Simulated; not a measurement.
Harmonic frequencies (cm⁻¹) at PBE0-D4/def2-TZVP from the program: 319, 515, 620, 701, 751, 965, 1016, 1073, 1079, 1105, 1166, 1406, 1426, 1974, 3135, 3135, 3215, 3229.

Task: Which molecule is it?
A. `C#CCO`
B. `OC1C=C1`
C. `C=C1CO1`
D. `O=C1CC1`

Result: D.

Wall times of runs on species here: PBE0-D4/def2-TZVP vibrational analysis (4 runs), 39 s to 1.7 min each. They ran on 2 to 4 threads of various Arm Neoverse and Intel Xeon processors. Shared hosts; development build.
